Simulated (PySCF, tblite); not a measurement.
# C5H8: protonation, NMR shifts, electronic excitations

Wanted: protonation, NMR shifts, electronic excitations for C5H8 (`C#CC(C)C`).

Programs: tblite 0.8.0 and PySCF 2.14.0, with routines of our own; each step states its level. All values are computed. Atoms count from 0.

### 1 The system as given

13 atoms, charge 0, multiplicity 1; geometry from: start built from the parent or by distance geometry.

### 2 Relaxing the molecule with GFN2-xTB

What the job is given:

```
{"job": {"kind": "relax", "xc": "GFN2-xTB", "basis": "xTB"}, "charge": 0, "multiplicity": 1}
C      2.244000    -1.137300     0.044500
C      1.155600    -0.557400     0.217200
C     -0.102900     0.090100     0.457300
C     -1.187100    -0.804500    -0.133700
C     -0.150100     1.468800    -0.172200
H      3.148000    -1.612700    -0.122000
H     -0.344700     0.236000     1.523900
H     -0.900600    -1.886000     0.057300
H     -1.167300    -0.699100    -1.216500
H     -2.199000    -0.628900     0.299500
H     -0.797200     1.462500    -1.118900
H      0.871800     1.831200    -0.422800
H     -0.579200     2.238400     0.550900
```

On the command line:

```
OMP_NUM_THREADS=1 python redox_run.py task.json out
```

This one command runs all jobs of the session in turn.

The log of the run:

```text
step      E/eV     max force
  0    -399.84273    5.279
  1    -399.28793   17.235
  2    -400.12923    1.242
  3    -400.15604    0.511
  4    -400.18667    0.676
  5    -400.19645    0.500
  6    -400.20406    0.161
  7    -400.20646    0.150
  8    -400.20903    0.188
  9    -400.21036    0.125
 10    -400.21204    0.112
 11    -400.21432    0.174
 12    -400.21756    0.223
 13    -400.22111    0.171
 14    -400.22464    0.175
 15    -400.22854    0.194
 16    -400.23357    0.312
 17    -400.23882    0.313
 18    -400.24303    0.183
 19    -400.24642    0.140
 20    -400.25000    0.224
 21    -400.25436    0.262
 22    -400.25849    0.193
 23    -400.26119    0.123
 24    -400.26262    0.105
 25    -400.26385    0.126
 26    -400.26561    0.154
 27    -400.26897    0.187
 28    -400.27663    0.241
 29    -400.28309    0.275
 30    -400.28910    0.258
 31    -400.29297    0.189
 32    -400.29520    0.230
 33    -400.29817    0.171
 34    -400.30213    0.155
 35    -400.30592    0.137
 36    -400.30806    0.169
 37    -400.30999    0.164
 38    -400.31280    0.118
 39    -400.31538    0.116
 40    -400.31730    0.117
 41    -400.31892    0.144
 42    -400.32089    0.123
 43    -400.32280    0.192
 44    -400.32523    0.137
 45    -400.32732    0.102
 46    -400.32839    0.073
 47    -400.32905    0.066
 48    -400.33040    0.059
 49    -400.33113    0.051
 50    -400.33155    0.052
 51    -400.33183    0.047
 52    -400.33224    0.040
 53    -400.33270    0.042
 54    -400.33313    0.062
 55    -400.33350    0.066
 56    -400.33393    0.060
 57    -400.33459    0.064
 58    -400.33549    0.075
 59    -400.33639    0.073
 60    -400.33699    0.063
 61    -400.33744    0.061
 62    -400.33783    0.079
 63    -400.33825    0.076
 64    -400.33856    0.046
 65    -400.33876    0.034
 66    -400.33891    0.045
 67    -400.33901    0.045
 68    -400.33906    0.028
 69    -400.33909    0.015
 70    -400.33911    0.013
 71    -400.33913    0.022
 72    -400.33915    0.023
 73    -400.33917    0.015
 74    -400.33920    0.013
 75    -400.33924    0.021
 76    -400.33928    0.029
 77    -400.33933    0.028
 78    -400.33939    0.018
 79    -400.33945    0.015
 80    -400.33948    0.018
 81    -400.33951    0.018
 82    -400.33953    0.014
 83    -400.33955    0.013
 84    -400.33956    0.011
 85    -400.33957    0.008
```

The steps of the relaxation: (not every step is listed) (the energy doesn't fall at every step)

```csv
step,energy from step 0 (eV),largest force (eV/Å)
0,0.0000,5.2785
1,0.5548,17.2353
2,-0.2865,1.2425
3,-0.3133,0.5113
4,-0.3439,0.6758
5,-0.3537,0.4998
6,-0.3613,0.1611
7,-0.3637,0.1505
8,-0.3663,0.1876
15,-0.3858,0.1939
22,-0.4158,0.1927
29,-0.4404,0.2751
36,-0.4653,0.1691
43,-0.4801,0.1916
50,-0.4888,0.0522
57,-0.4919,0.0641
64,-0.4958,0.0462
71,-0.4964,0.0220
78,-0.4967,0.0179
80,-0.4967,0.0181
81,-0.4968,0.0179
82,-0.4968,0.0139
83,-0.4968,0.0127
84,-0.4968,0.0110
85,-0.4968,0.0082
```

Distances of close pairs at the start and the end, largest changes first:

| bond | before (Å) | after (Å) | change (Å) |
| --- | --- | --- | --- |
| C4–H10 | 1.147 | 1.088 | -0.059 |
| C4–H12 | 1.140 | 1.088 | -0.052 |
| C0–C1 | 1.245 | 1.196 | -0.049 |
| C3–H7 | 1.135 | 1.088 | -0.047 |
| C3–H9 | 1.115 | 1.088 | -0.027 |
| C4–H11 | 1.113 | 1.088 | -0.025 |
| C1–C2 | 1.436 | 1.453 | +0.018 |
| C2–C4 | 1.516 | 1.531 | +0.015 |

The final coordinates are the input of the step that follows.

### 3 Infrared spectrum with GFN2-xTB

What the job is given:

```
{"job": {"kind": "ir", "xc": "GFN2-xTB", "basis": "xTB"}, "charge": 0, "multiplicity": 1}
C      2.231375    -1.093236    -0.137673
C      1.190653    -0.573732     0.142373
C     -0.079347     0.058479     0.457732
C     -1.232814    -0.806940    -0.056343
C     -0.129666     1.461951    -0.151765
H      3.145650    -1.549662    -0.374738
H     -0.154817     0.141641     1.549732
H     -1.190105    -1.801121     0.383180
H     -1.175494    -0.907570    -1.138264
H     -2.187112    -0.352256     0.201299
H     -0.054742     1.404177    -1.235809
H      0.694568     2.068775     0.217201
H     -1.066927     1.950465     0.107621
```

The log of the run:

```text
mode    cm-1     km/mol
  1     161.2      0.04
  2     187.6      0.10
  3     197.5      0.00
  4     250.8      0.02
  5     346.9      0.18
  6     461.3      1.05
  7     487.8      4.86
  8     661.7     14.91
  9     667.7     17.48
 10     832.8      4.28
 11     945.5      2.75
 12     966.7      6.98
 13     986.0      0.07
 14    1114.5      2.73
 15    1134.3      4.81
 16    1178.6      5.21
 17    1288.5      2.51
 18    1310.0      5.36
 19    1402.7      1.90
 20    1415.5      0.77
 21    1490.9      0.91
 22    1495.3      0.80
 23    1498.9      2.81
 24    1506.3      3.83
 25    2293.9     12.35
 26    2900.4     44.32
 27    3026.3      6.21
 28    3030.8     14.86
 29    3031.5     77.63
 30    3036.4     61.67
 31    3039.1     24.97
 32    3040.5     32.43
 33    3395.3      1.19
ZPE 291.790  H(298)-E 311.363  G(298)-E 215.229 kJ/mol  S 322.43 J/(mol K)
```

Which atoms move in the most intense modes:

```csv
cm⁻¹,km/mol,atoms
662,14.9,"H5 79 %, C0 11 %"
668,17.5,"H5 82 %, C0 11 %"
2900,44.3,H6 93 %
3031,14.9,"H10 40 %, H8 22 %, H11 15 %"
3032,77.6,"H9 59 %, H12 19 %, H8 14 %"
3036,61.7,"H8 27 %, H11 26 %, H7 22 %, H10 13 %"
3039,25.0,"H11 47 %, H10 39 %"
3040,32.4,"H7 60 %, H8 27 %"
```

### 4 Relaxing the molecule at PBE0-D3(BJ)/def2-SVP

Settings changed since step 3:

```diff
@@ -1,2 +1,2 @@
-{"job": {"kind": "ir", "xc": "GFN2-xTB", "basis": "xTB"}, "charge": 0, "multiplicity": 1}
+{"job": {"xc": "PBE0", "basis": "def2-SVP", "d3": "d3bj", "grid": 1, "kind": "geom"}, "charge": 0, "multiplicity": 1}
 C      2.231375    -1.093236    -0.137673
```

The log of the run:

```text
step   0  E = -194.89957376  max force = 0.020967
step   1  E = -194.90141658  max force = 0.003221
step   2  E = -194.90143854  max force = 0.000217
step   3  E = -194.90144001  max force = 0.000197
optimisation converged
```

Wall time 16 s (1 thread of Arm Neoverse V1, shared host); peak memory 0.46 GiB.

Along the way:

```csv
step,energy from step 0 (eV),largest force component (eV/Å)
0,0.0000,1.0782
1,-0.0501,0.1656
2,-0.0507,0.0112
3,-0.0508,0.0101
```

Close pairs (by a distance rule), those that changed most:

| bond | before (Å) | after (Å) | change (Å) |
| --- | --- | --- | --- |
| C0–H5 | 1.049 | 1.074 | +0.025 |
| C0–C1 | 1.196 | 1.212 | +0.015 |
| C3–H9 | 1.088 | 1.101 | +0.013 |
| C3–H8 | 1.088 | 1.101 | +0.013 |
| C4–H10 | 1.088 | 1.101 | +0.013 |
| C4–H12 | 1.088 | 1.101 | +0.012 |
| C3–H7 | 1.088 | 1.099 | +0.012 |
| C4–H11 | 1.088 | 1.099 | +0.011 |

The end geometry stands in the next job.

```
                         at the end point                value
  point group (found at 0.08 Å tolerance)                   Cs
rotational constants (GHz, main isotopes)  7.988, 3.817, 2.827
                        dipole moment (D)                 0.72
```

### 5 Harmonic vibrations (C5H8): PBE0-D3(BJ)/def2-SVP

What the job is given:

```
{"job": {"xc": "PBE0", "basis": "def2-SVP", "d3": "d3bj", "grid": 2, "kind": "hessian"}, "charge": 0, "multiplicity": 1}
C      2.265089    -1.107641    -0.141062
C      1.207387    -0.582150     0.129090
C     -0.076374     0.052209     0.432604
C     -1.243254    -0.807550    -0.060167
C     -0.136565     1.471825    -0.136902
H      3.203616    -1.573388    -0.376472
H     -0.146552     0.123358     1.533597
H     -1.208029    -1.815954     0.376314
H     -1.212390    -0.910468    -1.155661
H     -2.202701    -0.343404     0.214864
H     -0.068518     1.450816    -1.235356
H      0.690043     2.089657     0.242073
H     -1.086263     1.954749     0.139567
```

The log of the run:

```text
coarse grid: 10392 points
cycle   1  E = -194.8333021502  dE =  3.247e-01  |g| = 3.601e-01  |ddm| = 3.575e+00
cycle   2  E = -194.8406616627  dE = -7.360e-03  |g| = 3.266e-01  |ddm| = 7.977e-01
cycle   3  E = -194.8696848909  dE = -2.902e-02  |g| = 2.936e-02  |ddm| = 3.641e-01
cycle   4  E = -194.8698010207  dE = -1.161e-04  |g| = 1.953e-02  |ddm| = 4.694e-02
cycle   5  E = -194.8698777516  dE = -7.673e-05  |g| = 9.788e-03  |ddm| = 2.408e-02
cycle   6  E = -194.8699018210  dE = -2.407e-05  |g| = 1.556e-03  |ddm| = 8.889e-03
cycle   7  E = -194.8699024552  dE = -6.342e-07  |g| = 2.175e-04  |ddm| = 2.007e-03
final grid: 99016 points
cycle   8  E = -194.9014554273  dE = -2.260e-05  |g| = 6.419e-03  |ddm| = 2.295e-02
cycle   9  E = -194.9014519033  dE =  3.524e-06  |g| = 7.450e-03  |ddm| = 1.425e-02
cycle  10  E = -194.9014660279  dE = -1.412e-05  |g| = 1.847e-03  |ddm| = 8.199e-03
cycle  11  E = -194.9014668929  dE = -8.650e-07  |g| = 2.475e-04  |ddm| = 1.639e-03
cycle  12  E = -194.9014669077  dE = -1.483e-08  |g| = 6.181e-05  |ddm| = 3.099e-04
cycle  13  E = -194.9014669087  dE = -1.009e-09  |g| = 9.560e-06  |ddm| = 8.169e-05
cycle  14  E = -194.9014669088  dE = -2.439e-11  |g| = 1.980e-06  |ddm| = 1.727e-05
converged SCF energy = -194.9014669088

mode    cm-1
  1     181.3
  2     216.1
  3     237.1
  4     288.3
  5     354.8
  6     538.7
  7     546.6
  8     692.2
  9     696.5
 10     794.8
 11     928.3
 12     956.5
 13     970.7
 14    1112.8
 15    1144.6
 16    1190.3
 17    1315.1
 18    1340.3
 19    1379.9
 20    1398.1
 21    1456.2
 22    1459.7
 23    1470.0
 24    1481.7
 25    2242.8
 26    3047.7
 27    3057.8
 28    3059.8
 29    3154.9
 30    3157.7
 31    3166.2
 32    3166.7
 33    3492.8
ZPE 297.254  H(298)-E 316.031  G(298)-E 221.608 kJ/mol  S 316.70 J/(mol K)
```

Wall time 3.5 min (1 thread of Arm Neoverse V1, shared host); peak memory 1.6 GiB.

Zero-point energy 297.25 kJ/mol (xTB gave 291.79).

### 6 Single point (C₅H₈): wB97X-D3(BJ)/def2-TZVP

Geometry: PBE0-D3(BJ)/def2-SVP.

Settings changed since step 5:

```diff
@@ -1,2 +1,2 @@
-{"job": {"xc": "PBE0", "basis": "def2-SVP", "d3": "d3bj", "grid": 2, "kind": "hessian"}, "charge": 0, "multiplicity": 1}
+{"job": {"kind": "sp", "xc": "wB97X", "basis": "def2-TZVP", "d3": "d3bj", "grid": 2}, "charge": 0, "multiplicity": 1}
 C      2.265089    -1.107641    -0.141062
```

The log of the run:

```text
coarse grid: 10392 points
cycle   1  E = -195.4481490683  dE =  5.546e-01  |g| = 2.911e-01  |ddm| = 3.406e+00
cycle   2  E = -195.4666190549  dE = -1.847e-02  |g| = 1.587e-01  |ddm| = 5.311e-01
cycle   3  E = -195.4718694235  dE = -5.250e-03  |g| = 4.847e-02  |ddm| = 2.073e-01
cycle   4  E = -195.4722874849  dE = -4.181e-04  |g| = 2.864e-02  |ddm| = 7.059e-02
cycle   5  E = -195.4724808815  dE = -1.934e-04  |g| = 3.501e-03  |ddm| = 2.515e-02
cycle   6  E = -195.4724838404  dE = -2.959e-06  |g| = 9.718e-04  |ddm| = 7.662e-03
final grid: 99016 points
cycle   7  E = -195.4574986376  dE = -4.194e-05  |g| = 2.333e-03  |ddm| = 7.948e-02
cycle   8  E = -195.4574995355  dE = -8.979e-07  |g| = 1.438e-03  |ddm| = 6.285e-03
cycle   9  E = -195.4574999755  dE = -4.400e-07  |g| = 4.437e-04  |ddm| = 1.361e-03
cycle  10  E = -195.4575000128  dE = -3.735e-08  |g| = 2.482e-04  |ddm| = 5.943e-04
cycle  11  E = -195.4575000272  dE = -1.434e-08  |g| = 2.568e-05  |ddm| = 2.060e-04
cycle  12  E = -195.4575000274  dE = -2.337e-10  |g| = 7.633e-06  |ddm| = 6.735e-05
converged SCF energy = -195.4575000274
```

Wall time 10 s (1 thread of Arm Neoverse V1, shared host); peak memory 0.66 GiB.

### 7 Relaxing the molecule with GFN2-xTB

This step treats C₅H₉+, `C=[C+]C(C)C`.

What the job is given:

```
{"job": {"kind": "relax", "xc": "GFN2-xTB", "basis": "xTB"}, "charge": 1, "multiplicity": 1}
C      2.281300    -1.113800    -0.146300
C      1.196700    -0.573500     0.106100
C     -0.058900     0.044600     0.435800
C     -1.245700    -0.792900    -0.080800
C     -0.139800     1.468000    -0.125600
H      3.192600    -1.575100    -0.385300
H     -0.146100     0.129200     1.522600
H     -1.196600    -1.806900     0.381300
H     -1.203400    -0.917300    -1.156900
H     -2.212100    -0.346100     0.220200
H     -0.075400     1.446800    -1.242200
H      0.681600     2.082900     0.241900
H     -1.097400     1.957100     0.156200
H      2.525000    -1.036100     0.876900
```

The log of the run:

```text
step      E/eV     max force
  0    -400.66788    2.668
  1    -400.85191    2.047
  2    -400.94539    2.903
  3    -401.06782    1.482
  4    -401.22612    1.722
  5    -401.31365    1.635
  6    -401.41953    0.654
  7    -401.45822    0.713
  8    -401.49033    0.911
  9    -401.54085    0.874
 10    -401.58900    0.736
 11    -401.61153    0.401
 12    -401.62236    0.706
 13    -401.63229    0.361
 14    -401.64168    0.179
 15    -401.64615    0.289
 16    -401.64963    0.247
 17    -401.65213    0.108
 18    -401.65379    0.134
 19    -401.65515    0.124
 20    -401.65640    0.089
 21    -401.65784    0.097
 22    -401.65944    0.137
 23    -401.66098    0.171
 24    -401.66228    0.143
 25    -401.66340    0.076
 26    -401.66451    0.100
 27    -401.66558    0.120
 28    -401.66642    0.079
 29    -401.66699    0.056
 30    -401.66749    0.060
 31    -401.66802    0.099
 32    -401.66861    0.116
 33    -401.66908    0.056
 34    -401.66934    0.042
 35    -401.66947    0.044
 36    -401.66958    0.053
 37    -401.66969    0.045
 38    -401.66977    0.022
 39    -401.66983    0.026
 40    -401.66989    0.036
 41    -401.66998    0.044
 42    -401.67006    0.034
 43    -401.67014    0.022
 44    -401.67020    0.022
 45    -401.67025    0.028
 46    -401.67030    0.026
 47    -401.67032    0.012
 48    -401.67034    0.009
```

Relaxation path: (not every step is listed)

```csv
step,energy from step 0 (eV),largest force (eV/Å)
0,0.0000,2.6683
1,-0.1840,2.0475
2,-0.2775,2.9027
3,-0.3999,1.4824
4,-0.5582,1.7218
5,-0.6458,1.6349
6,-0.7516,0.6544
7,-0.7903,0.7125
8,-0.8224,0.9111
11,-0.9436,0.4013
14,-0.9738,0.1793
17,-0.9842,0.1081
20,-0.9885,0.0893
23,-0.9931,0.1712
26,-0.9966,0.1003
29,-0.9991,0.0564
32,-1.0007,0.1162
35,-1.0016,0.0442
38,-1.0019,0.0218
41,-1.0021,0.0444
43,-1.0023,0.0222
44,-1.0023,0.0216
45,-1.0024,0.0283
46,-1.0024,0.0261
47,-1.0024,0.0123
48,-1.0025,0.0093
```

Close pairs (by a distance rule), those that changed most:

| bond | before (Å) | after (Å) | change (Å) |
| --- | --- | --- | --- |
| C1–C2 | 1.438 | 1.391 | -0.046 |
| C0–H5 | 1.049 | 1.087 | +0.038 |
| C4–H10 | 1.119 | 1.087 | -0.032 |
| C0–H13 | 1.055 | 1.084 | +0.029 |
| C3–H7 | 1.115 | 1.086 | -0.029 |
| C4–H12 | 1.112 | 1.086 | -0.026 |
| C2–H6 | 1.094 | 1.118 | +0.025 |
| C0–C1 | 1.238 | 1.262 | +0.024 |

The next job starts from the end point, and lists it.

### 8 Harmonic vibrations with GFN2-xTB

What the job is given:

```
{"job": {"kind": "ir", "xc": "GFN2-xTB", "basis": "xTB"}, "charge": 1, "multiplicity": 1}
C      2.320681    -1.077285     0.243158
C      1.179676    -0.539698     0.287177
C     -0.076000     0.057183     0.344382
C     -1.246883    -0.831049    -0.097673
C     -0.144790     1.492854    -0.193699
H      2.799646    -1.345820    -0.694967
H     -0.141102     0.133882     1.458114
H     -1.175115    -1.832087     0.318342
H     -1.256309    -0.906114    -1.181983
H     -2.184188    -0.384794     0.220790
H     -0.129723     1.474931    -1.280513
H      0.690224     2.094174     0.154946
H     -1.071795     1.958772     0.127184
H      2.937341    -1.327989     1.098713
```

The log of the run:

```text
mode    cm-1     km/mol
  1     152.3      2.45
  2     154.7      5.07
  3     158.8      2.19
  4     227.0      3.78
  5     284.5     12.22
  6     329.2      2.79
  7     442.6     35.12
  8     522.3      4.25
  9     680.2     18.22
 10     781.2     61.37
 11     825.5    130.01
 12     895.8     36.60
 13     898.3      7.24
 14     975.9      2.97
 15     977.6     48.85
 16    1052.8     27.14
 17    1111.9     75.26
 18    1139.9      1.48
 19    1150.2    131.35
 20    1260.7     14.06
 21    1393.1     24.68
 22    1408.6      3.61
 23    1453.1      0.06
 24    1457.2     10.89
 25    1464.2     24.98
 26    1469.8     14.26
 27    1979.8    514.30
 28    2676.8     35.85
 29    2971.0    149.28
 30    3013.5    209.89
 31    3059.2      0.63
 32    3062.6      0.84
 33    3067.1      2.05
 34    3067.8      3.86
 35    3072.5      0.29
 36    3075.4      0.09
ZPE 309.311  H(298)-E 330.619  G(298)-E 230.895 kJ/mol  S 334.47 J/(mol K)
```

Which atoms move in the most intense modes:

```
cm⁻¹  km/mol                                 atoms
 781    61.4    C0 15 %, C4 15 %, C3 15 %, C1 14 %
 826   130.0            H13 41 %, H5 35 %, C0 21 %
 978    48.9  H11 21 %, H12 14 %, C2 13 %, C4 11 %
1112    75.3   H10 16 %, H8 16 %, C2 14 %, H6 13 %
1150   131.3                     H13 40 %, H5 37 %
1980   514.3                      C1 64 %, C0 29 %
2971   149.3                     H5 80 %, H13 11 %
3014   209.9                     H13 81 %, H5 12 %
```

### 9 Relaxing the molecule at PBE0-D3(BJ)/def2-SVP

This step treats C5H9+, `C=[C+]C(C)C`.

Settings changed since step 8:

```diff
@@ -1,2 +1,2 @@
-{"job": {"kind": "ir", "xc": "GFN2-xTB", "basis": "xTB"}, "charge": 1, "multiplicity": 1}
+{"job": {"xc": "PBE0", "basis": "def2-SVP", "d3": "d3bj", "grid": 1, "kind": "geom"}, "charge": 1, "multiplicity": 1}
 C      2.320681    -1.077285     0.243158
```

The log of the run:

```text
step   0  E = -195.20645845  max force = 0.014441
step   1  E = -195.21025752  max force = 0.004266
step   2  E = -195.21077186  max force = 0.003297
step   3  E = -195.21163777  max force = 0.008575
step   4  E = -195.21197627  max force = 0.006006
step   5  E = -195.21239908  max force = 0.012246
step   6  E = -195.21330454  max force = 0.005934
step   7  E = -195.19879474  max force = 0.119087
step   8  E = -195.21424754  max force = 0.038838
step   9  E = -195.21700366  max force = 0.015968
step  10  E = -195.22495882  max force = 0.031106
step  11  E = -195.22945842  max force = 0.025342
step  12  E = -195.22798776  max force = 0.031388
step  13  E = -195.23198590  max force = 0.014371
step  14  E = -195.23289298  max force = 0.012163
step  15  E = -195.23393192  max force = 0.006151
step  16  E = -195.23618323  max force = 0.014371
step  17  E = -195.23850327  max force = 0.045021
step  18  E = -195.24188388  max force = 0.049871
step  19  E = -195.23186718  max force = 0.061385
step  20  E = -195.24102764  max force = 0.042534
step  21  E = -195.24710566  max force = 0.017610
step  22  E = -195.25040503  max force = 0.011503
step  23  E = -195.25357392  max force = 0.021101
step  24  E = -195.25561126  max force = 0.014442
step  25  E = -195.25197259  max force = 0.040730
step  26  E = -195.25616028  max force = 0.028592
step  27  E = -195.25723785  max force = 0.015281
step  28  E = -195.25840071  max force = 0.005476
step  29  E = -195.25924725  max force = 0.009210
step  30  E = -195.25975762  max force = 0.015142
step  31  E = -195.26058003  max force = 0.008117
step  32  E = -195.26105160  max force = 0.002577
step  33  E = -195.26116499  max force = 0.003922
step  34  E = -195.26125578  max force = 0.003575
step  35  E = -195.26143084  max force = 0.003767
step  36  E = -195.26161567  max force = 0.002340
step  37  E = -195.26181746  max force = 0.003103
step  38  E = -195.26189640  max force = 0.001507
step  39  E = -195.26192272  max force = 0.000548
step  40  E = -195.26193317  max force = 0.000238
optimisation converged
```

Run time: 3 min. Hardware: 1 thread of Arm Neoverse V1, shared host; peak memory 0.49 GiB.

Relaxation path: (not every step is listed) (the energy doesn't fall at every step)

```csv
step,energy from step 0 (eV),largest force component (eV/Å)
0,0.0000,0.7426
1,-0.1034,0.2194
2,-0.1174,0.1695
3,-0.1409,0.4409
4,-0.1501,0.3088
5,-0.1617,0.6297
6,-0.1863,0.3051
7,0.2085,6.1237
8,-0.2120,1.9971
10,-0.5034,1.5995
12,-0.5858,1.6140
14,-0.7193,0.6254
16,-0.8089,0.7390
18,-0.9640,2.5645
20,-0.9407,2.1872
22,-1.1958,0.5915
24,-1.3375,0.7426
26,-1.3525,1.4703
28,-1.4134,0.2816
30,-1.4503,0.7786
32,-1.4856,0.1325
34,-1.4911,0.1838
35,-1.4959,0.1937
36,-1.5009,0.1203
37,-1.5064,0.1596
38,-1.5085,0.0775
39,-1.5093,0.0282
40,-1.5095,0.0122
```

Distances of close pairs at the start and the end, largest changes first:

```
  bond  before (Å)  after (Å)  change (Å)
 C2–H6       1.118      2.156      +1.038
 C1–H6       1.889      1.094      -0.795
 C0–C1       1.262      1.358      +0.096
 C2–C4       1.535      1.466      -0.069
 C2–C3       1.535      1.467      -0.068
 C1–C2       1.391      1.424      +0.033
 C3–H8       1.087      1.113      +0.026
C4–H12       1.086      1.109      +0.023
```

The next job starts from the end point, and lists it.

```
                         at the end point                value
  point group (found at 0.08 Å tolerance)                   C1
rotational constants (GHz, main isotopes)  8.226, 3.936, 2.752
```

[end of part 1 of 3]
